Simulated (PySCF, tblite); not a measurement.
# C₂H₆O₂S: deprotonation, part 4 of 4

tblite 0.8.0 and PySCF 2.14.0. Atoms count from 0. Earlier steps stand in the parts before.

## 33. Single point (C2H6O2S): PBE0-D3(BJ)/def2-SVP

Geometry: PBE0-D3(BJ)/ma-def2-SVP.

The job: settings as JSON, then the geometry in Å.

```
{"job": {"kind": "sp", "xc": "PBE0", "basis": "def2-SVP", "d3": "d3bj", "grid": 2}, "charge": 0, "multiplicity": 1}
C      1.291906     0.645048     0.067591
S      0.113246    -0.557165    -0.522545
C     -1.386578    -0.169266     0.362320
O      0.562691    -1.880045    -0.081760
O     -0.121413    -0.297324    -1.945333
H      0.944074     1.654477    -0.186487
H      2.228367     0.422715    -0.461621
H      1.430557     0.520874     1.149217
H     -2.124613    -0.909420     0.024865
H     -1.717551     0.843334     0.098631
H     -1.212184    -0.274986     1.440756
```

The program printed:

```text
coarse grid: 9688 points
cycle   1  E = -627.3812726442  dE =  1.111e+00  |g| = 1.127e+00  |ddm| = 3.505e+00
cycle   2  E = -626.6815098206  dE =  6.998e-01  |g| = 2.210e+00  |ddm| = 3.403e+00
cycle   3  E = -627.6250981412  dE = -9.436e-01  |g| = 1.619e-01  |ddm| = 2.464e+00
cycle   4  E = -627.6308123579  dE = -5.714e-03  |g| = 6.780e-02  |ddm| = 2.212e-01
cycle   5  E = -627.6319625632  dE = -1.150e-03  |g| = 8.382e-03  |ddm| = 6.406e-02
cycle   6  E = -627.6319789916  dE = -1.643e-05  |g| = 1.964e-03  |ddm| = 1.220e-02
cycle   7  E = -627.6319798718  dE = -8.802e-07  |g| = 4.778e-04  |ddm| = 2.631e-03
final grid: 88816 points
cycle   8  E = -627.7111400725  dE = -1.382e-05  |g| = 9.398e-03  |ddm| = 2.585e-02
cycle   9  E = -627.7111178262  dE =  2.225e-05  |g| = 1.384e-02  |ddm| = 2.145e-02
cycle  10  E = -627.7111595109  dE = -4.168e-05  |g| = 2.108e-03  |ddm| = 1.387e-02
cycle  11  E = -627.7111603912  dE = -8.803e-07  |g| = 1.214e-04  |ddm| = 1.951e-03
cycle  12  E = -627.7111603942  dE = -3.005e-09  |g| = 7.424e-05  |ddm| = 2.061e-04
converged SCF energy = -627.7111603942
```

It took 2.3 s on 1 thread of Arm Neoverse V2, shared host; peak memory 0.53 GiB.

## 34. Single point (C2H5O2S−): PBE0-D3(BJ)/def2-SVP

Geometry: PBE0-D3(BJ)/ma-def2-SVP.

The job: settings as JSON, then the geometry in Å.

```
{"job": {"kind": "sp", "xc": "PBE0", "basis": "def2-SVP", "d3": "d3bj", "grid": 2}, "charge": -1, "multiplicity": 1}
C      1.383711     0.405811     0.149703
S      0.167141    -0.602338    -0.387513
C     -1.405280    -0.066656     0.349477
O      0.291398    -1.994155     0.146103
O     -0.108638    -0.440267    -1.848452
H      1.784839     1.044361    -0.640755
H      2.081595    -0.091884     0.827070
H     -2.203157    -0.734603    -0.008404
H     -1.594524     0.969419     0.038331
H     -1.308469    -0.125098     1.441857
```

The program printed:

```text
coarse grid: 9072 points
cycle   1  E = -626.7522268091  dE =  1.051e+00  |g| = 1.149e+00  |ddm| = 3.476e+00
cycle   2  E = -626.2913593876  dE =  4.609e-01  |g| = 1.930e+00  |ddm| = 3.333e+00
cycle   3  E = -627.0031260769  dE = -7.118e-01  |g| = 2.368e-01  |ddm| = 2.327e+00
cycle   4  E = -627.0168458681  dE = -1.372e-02  |g| = 5.851e-02  |ddm| = 3.526e-01
cycle   5  E = -627.0176186213  dE = -7.728e-04  |g| = 2.146e-02  |ddm| = 8.620e-02
cycle   6  E = -627.0177366771  dE = -1.181e-04  |g| = 2.705e-03  |ddm| = 2.955e-02
cycle   7  E = -627.0177384172  dE = -1.740e-06  |g| = 1.107e-03  |ddm| = 4.829e-03
final grid: 83440 points
cycle   8  E = -627.0970898723  dE = -9.160e-06  |g| = 1.046e-02  |ddm| = 2.636e-02
cycle   9  E = -627.0970593360  dE =  3.054e-05  |g| = 1.569e-02  |ddm| = 2.619e-02
cycle  10  E = -627.0971144661  dE = -5.513e-05  |g| = 1.996e-03  |ddm| = 1.683e-02
cycle  11  E = -627.0971152777  dE = -8.115e-07  |g| = 1.368e-04  |ddm| = 1.891e-03
cycle  12  E = -627.0971152830  dE = -5.338e-09  |g| = 3.744e-05  |ddm| = 2.898e-04
converged SCF energy = -627.0971152830
```

Wall time 2 s (1 thread of Arm Neoverse V2, shared host); peak memory 0.52 GiB.

## 35. Deprotonation: PBE0-D3(BJ)/def2-SVP

This step combines the energies above: geometries from PBE0-D3(BJ)/ma-def2-SVP, zero-point and thermal terms from PBE0-D3(BJ)/ma-def2-SVP.

The job: settings as JSON, then the geometry in Å.

```
{"job": {"kind": "ac", "geom": {"xc": "PBE0", "basis": "ma-def2-SVP", "d3": "d3bj", "grid": 1}, "hess": 1, "level": {"xc": "PBE0", "basis": "def2-SVP", "d3": "d3bj"}}, "charge": 0, "multiplicity": 1}
C      1.291906     0.645048     0.067591
S      0.113246    -0.557165    -0.522545
C     -1.386578    -0.169266     0.362320
O      0.562691    -1.880045    -0.081760
O     -0.121413    -0.297324    -1.945333
H      0.944074     1.654477    -0.186487
H      2.228367     0.422715    -0.461621
H      1.430557     0.520874     1.149217
H     -2.124613    -0.909420     0.024865
H     -1.717551     0.843334     0.098631
H     -1.212184    -0.274986     1.440756
```

Output (the driver's rows laid out field by field):

```text
deprotonation site by site, PBE0-D3(BJ)/def2-SVP // PBE0-D3(BJ)/ma-def2-SVP

row 1
  formula                 C2H5O2S
  charge                  -1
  multiplicity            1
  smiles                  C=[S@@](C)(=O)[O-]
  kept                    yes
  pieces                  1
  point_group             Cs
  atom                    0
  element                 C
  electronic              1612.18
  enthalpy                1579.61
  free_energy             1545.9
  share_gas               1.0
```

Wall time 4.3 s (1 thread of Arm Neoverse V2, shared host); peak memory 0.52 GiB.

Energy needed to remove a proton (kJ/mol, gas phase, 298 K for the thermal columns):

```csv
site,product,electronic,enthalpy,free energy
C0,C=[S@@](C)(=O)[O-],1612.2,1579.6,1545.9
```

## 36. Summary of results

This closing draws on all 4 parts.

| quantity | value |
| --- | --- |
| strongest single infrared mode (GFN2-xTB) | 1268 cm⁻¹, 532 km/mol |
| zero-point energy (GFN2-xTB) | 51.2 kcal/mol |
| point group | C2v |
| rotational constants (main isotopes) | 4.52, 4.18, 4.11 GHz |
| ΔH of deprotonation, C0 (PBE0-D3(BJ)/ma-def2-TZVP) | 1545.1 kJ/mol |
| ΔH of deprotonation, C0 (CAM-B3LYP-D3(BJ)/ma-def2-TZVP) | 1535.7 kJ/mol |
| ΔH of deprotonation, C0 (OPBE/ma-def2-TZVP) | 1560.3 kJ/mol |
| ΔH of deprotonation, C0 (PBE0-D3(BJ)/6-31G) | 1548.6 kJ/mol |
| ΔH of deprotonation, C0 (M06-2X/ma-def2-TZVP) | 1530.5 kJ/mol |
| ΔH of deprotonation, C0 (PBE0-D3(BJ)/6-311+G**) | 1541.9 kJ/mol |
| ΔH of deprotonation, C0 (PBE0-D3(BJ)/6-31G*) | 1595.3 kJ/mol |
| ΔH of deprotonation, C0 (PBE0-D3(BJ)/def2-SVP) | 1579.6 kJ/mol |

**Reading.** All 27 modes are real, so the xTB geometry is a minimum. GFN2-xTB is a fitted tight-binding method: band positions and strengths are rough. Its intensities can rank the bands wrongly. Relaxing lowered the energy by 0.118 eV in 5 steps; the close pair that moved most is C0–S1, from 1.815 to 1.784 Å (PBE0/ma-def2-SVP). The ΔH of deprotonation at C0 is 1545.1 kJ/mol at PBE0-D3(BJ)/ma-def2-TZVP; zero-point and thermal terms move it by -32.6 kJ/mol from the electronic value. 6-31G has no diffuse functions, so free anions lie too high and their energies here are off. 6-31G* has no diffuse functions, so free anions lie too high and their energies here are off. def2-SVP has no diffuse functions, so free anions lie too high and their energies here are off.
